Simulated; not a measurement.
# C4H6O2: harmonic frequencies at the relaxed geometry

Aim: harmonic frequencies at the relaxed geometry, for C4H6O2, run from a script. SMILES: C/C=C/C(=O)O.

Program: an electronic-structure code through its Python package. Level of theory: CAM-B3LYP/6-31G*. These are calculated values, not measurements.

### 1 The structure

Bond lengths: C1–C2 1.493 Å, C2–C3 1.342 Å, C3–C4 1.471 Å, C4–O5 1.218 Å, C4–O6 1.341 Å, C1–H7 1.094 Å, C1–H8 1.095 Å, C1–H9 1.094 Å, C2–H10 1.088 Å, C3–H11 1.085 Å, O6–H12 0.979 Å. Angles (14 of 16 angles, heavy atoms first): C1–C2–C3 123.7°, C2–C3–C4 124.3°, C3–C4–O5 124.3°, C3–C4–O6 114.0°, O5–C4–O6 121.7°, C1–C2–H10 116.1°, C3–C2–H10 120.2°, C2–C1–H7 109.9°, C2–C1–H8 112.2°, C2–C1–H9 109.9°, C2–C3–H11 121.4°, C4–C3–H11 114.2°, C4–O6–H12 103.7°, H7–C1–H8 108.2°.

c4h6o2.xyz, read by the script:

```xyz
12

C     2.02490    0.28430   -0.03390
C     0.53850    0.41080    0.03380
C    -0.30330   -0.62970   -0.06990
C    -1.76850   -0.52110   -0.00520
O    -2.53170   -1.46560   -0.09940
O    -2.21480    0.73160    0.17020
H     2.47300    0.65540    0.89280
H     2.34630   -0.75210   -0.17740
H     2.41200    0.88000   -0.86620
H     0.14950    1.41720    0.17580
H     0.06230   -1.64090   -0.21170
H    -3.18830    0.63020    0.19100
```

### 2 The script

Input file c4h6o2_freq.py:

```python
"""Vibrations and zero-point energy of C4H6O2."""

import itertools

import dft as az
from ase import Atoms
from ase.data import atomic_numbers, covalent_radii
from ase.thermochemistry import IdealGasThermo
import numpy as np

c4h6o2 = az.Crystal.molecule_from_extxyz("c4h6o2.xyz")

model = (
    c4h6o2.calculation()
    .basis(gaussian="6-31G*")
    .functional("cam_b3lyp")
    .scf(lower_state_search="light")
)
symbols = [site.symbol for site in c4h6o2.cartesian_sites]
start = np.array([site.position_ang for site in c4h6o2.cartesian_sites], dtype=float)
report = model.relax(force_tolerance=0.003).run(threads=1).report
end = np.array(report["positions_ang"])

# pairs closer than 1.2 times the sum of covalent radii, before or after
radius = [covalent_radii[atomic_numbers[s]] for s in symbols]
span = lambda where, i, j: np.linalg.norm(where[i] - where[j])
bonded = [(i, j) for i, j in itertools.combinations(range(len(symbols)), 2) if min(span(start, i, j), span(end, i, j)) < 1.2 * (radius[i] + radius[j])]
print("pair        before    after (A)")
for i, j in bonded:
    print(f"{symbols[i]}{i}-{symbols[j]}{j}".ljust(10), f"{span(start, i, j):8.4f} {span(end, i, j):8.4f}")
for first, second in list(itertools.combinations(bonded, 2)):
    shared = set(first) & set(second)
    if shared and symbols[(j := shared.pop())] != "H":
        i, k = sorted((set(first) | set(second)) - {j})
        u, v = end[i] - end[j], end[k] - end[j]
        angle = np.degrees(np.arccos(np.clip(u @ v / np.linalg.norm(u) / np.linalg.norm(v), -1, 1)))
        print(f"final angle {symbols[i]}{i}-{symbols[j]}{j}-{symbols[k]}{k}: {angle:.2f} deg")

# frequencies need a stationary point, so they are taken at the relaxed geometry
minimum = az.Crystal.molecule()
for symbol, place in zip(symbols, end):
    minimum = minimum.atom(symbol, place.tolist())
vibrating = (
    minimum.calculation()
    .basis(gaussian="6-31G*")
    .functional("cam_b3lyp")
    .scf(lower_state_search="light")
    .phonons(temperatures=(200, 600, 100))
)
vib = vibrating.run(threads=1).report["vibrations"]
sums = vib["harmonic_sums"]
modes = [m["omega_inv_cm"] for m in sums["modes_at_gamma"] if m["rigid_motion"] == "no"]
print("frequencies (1/cm):", " ".join(f"{w:.0f}" for w in modes))
print("imaginary modes:", sum(w < 0 for w in modes), " zero-point energy:", round(sums["zero_point_energy_ev"], 4), "eV")
# rigid rotor and ideal gas, symmetry number taken as one
gas = IdealGasThermo(vib_energies=[w / 8065.544 for w in modes if w > 0], geometry="linear" if len(modes) == 3 * len(symbols) - 5 else "nonlinear",
                     atoms=Atoms(symbols, positions=end), symmetrynumber=1, spin=0.0)
print(f"H(298 K) - E = {gas.get_enthalpy(298.15, verbose=False):.4f} eV")
print(f"S(298 K, 1 bar) = {96485.33 * gas.get_entropy(298.15, 1e5, verbose=False):.1f} J/(mol K) with symmetry number 1")
```

### 3 The calls as engine input

The package turns the script's settings into the engine's input (first run):

```yaml
crystal:
  periodic: [false, false, false]
  atoms:
    - { symbol: C, position_ang: [2.0249, 0.2843, -0.0339] }
    - { symbol: C, position_ang: [0.5385, 0.4108, 0.0338] }
    - { symbol: C, position_ang: [-0.3033, -0.6297, -0.0699] }
    - { symbol: C, position_ang: [-1.7685, -0.5211, -0.0052] }
    - { symbol: O, position_ang: [-2.5317, -1.4656, -0.0994] }
    - { symbol: O, position_ang: [-2.2148, 0.7316, 0.1702] }
    - { symbol: H, position_ang: [2.473, 0.6554, 0.8928] }
    - { symbol: H, position_ang: [2.3463, -0.7521, -0.1774] }
    - { symbol: H, position_ang: [2.412, 0.88, -0.8662] }
    - { symbol: H, position_ang: [0.1495, 1.4172, 0.1758] }
    - { symbol: H, position_ang: [0.0623, -1.6409, -0.2117] }
    - { symbol: H, position_ang: [-3.1883, 0.6302, 0.191] }
basis:
  gaussian:
    orbitals: "6-31G*"
hamiltonian:
  xc: cam_b3lyp
scf:
  lower_state_search: light
relax:
  f_tol: 0.003
```

### 4 Running it

Started as:

```sh
$ python c4h6o2_freq.py
```

What it wrote:

```text
pair        before    after (A)
C0-C1        1.4933   1.4934
C0-H6        1.0942   1.0961
C0-H7        1.0945   1.0929
C0-H8        1.0943   1.0961
C1-C2        1.3424   1.3326
C1-H9        1.0883   1.0876
C2-C3        1.4706   1.4731
C2-H10       1.0846   1.0854
C3-O4        1.2180   1.2097
C3-O5        1.3413   1.3530
O5-H11       0.9790   0.9727
final angle C1-C0-H6: 110.64 deg
final angle C1-C0-H7: 111.83 deg
final angle C1-C0-H8: 110.64 deg
final angle C0-C1-C2: 124.66 deg
final angle C0-C1-H9: 116.92 deg
final angle H6-C0-H7: 108.46 deg
final angle H6-C0-H8: 106.62 deg
final angle H7-C0-H8: 108.46 deg
final angle C2-C1-H9: 118.42 deg
final angle C1-C2-C3: 124.00 deg
final angle C1-C2-H10: 121.94 deg
final angle C3-C2-H10: 114.06 deg
final angle C2-C3-O4: 124.32 deg
final angle C2-C3-O5: 113.83 deg
final angle O4-C3-O5: 121.85 deg
final angle C3-O5-H11: 105.49 deg
frequencies (1/cm): 102 194 196 210 389 505 594 634 712 877 902 995 1028 1100 1141 1234 1317 1353 1422 1452 1514 1522 1766 1874 3072 3128 3163 3215 3234 3749
imaginary modes: 0  zero-point energy: 2.6407 eV
H(298 K) - E = 2.8429 eV
S(298 K, 1 bar) = 332.0 J/(mol K) with symmetry number 1
```

Run time: 6 min. Hardware: 1 thread of AMD EPYC 7R43 (Zen 3), shared host; peak memory 0.39 GiB.

### 5 What changed from run to run

The engine's inputs for the other runs:

Run 2, against run 1:

```diff
@@ -4,12 +4,12 @@
-    - { symbol: C, position_ang: [2.0249, 0.2843, -0.0339] }
-    - { symbol: C, position_ang: [0.5385, 0.4108, 0.0338] }
-    - { symbol: C, position_ang: [-0.3033, -0.6297, -0.0699] }
-    - { symbol: C, position_ang: [-1.7685, -0.5211, -0.0052] }
-    - { symbol: O, position_ang: [-2.5317, -1.4656, -0.0994] }
-    - { symbol: O, position_ang: [-2.2148, 0.7316, 0.1702] }
-    - { symbol: H, position_ang: [2.473, 0.6554, 0.8928] }
-    - { symbol: H, position_ang: [2.3463, -0.7521, -0.1774] }
-    - { symbol: H, position_ang: [2.412, 0.88, -0.8662] }
-    - { symbol: H, position_ang: [0.1495, 1.4172, 0.1758] }
-    - { symbol: H, position_ang: [0.0623, -1.6409, -0.2117] }
-    - { symbol: H, position_ang: [-3.1883, 0.6302, 0.191] }
+    - { symbol: C, position_ang: [2.0236473825959855, 0.2882949046332912, -0.033381232237287166] }
+    - { symbol: C, position_ang: [0.5349970940184905, 0.3887892184489128, 0.031054210027896333] }
+    - { symbol: C, position_ang: [-0.29948678431472514, -0.6450607466513063, -0.07198576494979034] }
+    - { symbol: C, position_ang: [-1.7665298068014907, -0.5292329874156549, -0.006297750393414401] }
+    - { symbol: O, position_ang: [-2.5292406961012777, -1.4635496331947089, -0.09899561159359208] }
+    - { symbol: O, position_ang: [-2.207502709521802, 0.737565498896901, 0.17058866028354258] }
+    - { symbol: H, position_ang: [2.4771626981649653, 0.6740602126366422, 0.8868659422468862] }
+    - { symbol: H, position_ang: [2.3554688921954754, -0.7430881550582658, -0.1767923100064161] }
+    - { symbol: H, position_ang: [2.416783333685568, 0.896970139292537, -0.8557561766224143] }
+    - { symbol: H, position_ang: [0.11411532411959292, 1.3816258372090966, 0.1724180174637669] }
+    - { symbol: H, position_ang: [0.05829150145824109, -1.6599722119340397, -0.21392774573768505] }
+    - { symbol: H, position_ang: [-3.177806229499023, 0.6736979231365946, 0.19610976151850726] }
@@ -23,2 +23,5 @@
-relax:
-  f_tol: 0.003
+phonons:
+  temperatures:
+    t_min: 200.0
+    t_max: 600.0
+    t_step: 100.0
```

### 6 Run by run

The 2 runs, in the order started:

```csv
run,kind of run,energy from run 2 (eV),SCF cycles in all,CPU time (s)
1,relaxation,0.0000,71,53
2,phonons,0.0000,448,300
```

### 7 The relaxation of run 1, step by step

Relaxation path:

```csv
step,energy from step 1 (eV),largest force component (eV/Å)
1,0.0000,0.7337
2,-0.0142,0.3180
3,-0.0168,0.0487
4,-0.0170,0.0194
5,-0.0170,0.0193
6,-0.0170,0.0370
7,-0.0171,0.0042
8,-0.0171,0.0017
```

Step 1 is the start. Step 6 was tried and not accepted.

Before: Bond lengths: C1–C2 1.493 Å, C2–C3 1.342 Å, C3–C4 1.471 Å, C4–O5 1.218 Å, C4–O6 1.341 Å, C1–H7 1.094 Å, C1–H8 1.095 Å, C1–H9 1.094 Å, C2–H10 1.088 Å, C3–H11 1.085 Å, O6–H12 0.979 Å. Angles (14 of 16 angles, heavy atoms first): C1–C2–C3 123.7°, C2–C3–C4 124.3°, C3–C4–O5 124.3°, C3–C4–O6 114.0°, O5–C4–O6 121.7°, C1–C2–H10 116.1°, C3–C2–H10 120.2°, C2–C1–H7 109.9°, C2–C1–H8 112.2°, C2–C1–H9 109.9°, C2–C3–H11 121.4°, C4–C3–H11 114.2°, C4–O6–H12 103.7°, H7–C1–H8 108.2°.

After: Bond lengths: C1–C2 1.493 Å, C2–C3 1.333 Å, C3–C4 1.473 Å, C4–O5 1.210 Å, C4–O6 1.353 Å, C1–H7 1.096 Å, C1–H8 1.093 Å, C1–H9 1.096 Å, C2–H10 1.088 Å, C3–H11 1.085 Å, O6–H12 0.973 Å. Angles (14 of 16 angles, heavy atoms first): C1–C2–C3 124.7°, C2–C3–C4 124.0°, C3–C4–O5 124.3°, C3–C4–O6 113.8°, O5–C4–O6 121.9°, C1–C2–H10 116.9°, C3–C2–H10 118.4°, C2–C1–H7 110.6°, C2–C1–H8 111.8°, C2–C1–H9 110.6°, C2–C3–H11 121.9°, C4–C3–H11 114.1°, C4–O6–H12 105.5°, H7–C1–H8 108.5°.

### 8 Vibrations

Frequencies (cm⁻¹; negative: imaginary): 102, 194, 196, 210, 389, 505, 594, 634, 712, 877, 902, 995, 1028, 1100, 1141, 1234, 1317, 1353, 1422, 1452, 1514, 1522, 1766, 1874, 3072, 3128, 3163, 3215, 3234, 3749.

### 9 What came out

```
                             quantity        value
                        runs compared            2
     moves of the relaxation of run 1            6
               energy gained in run 1     0.017 eV
last largest force component of run 1  0.0017 eV/Å
                    highest frequency    3749 cm⁻¹
                      imaginary modes            0
                    zero-point energy     2.641 eV
```

In words: The dearest, run 2 (phonons), took some 5.7 times as long as run 1 (relaxation). Run 1: After 6 moves the largest shift is 0.050 Å, of atom 10 (H). All frequencies are real, so the geometry is a minimum. The values are harmonic; measured fundamentals also hold anharmonic shifts, mostly downward for stretches. Caveats:
- The frequencies are harmonic and unscaled, in a modest basis.
- The result belongs to the one conformer reached from this start, and soft torsions count as harmonic oscillators.
- The entropy takes a symmetry number of 1; a symmetric molecule's is lower by R ln(sigma).
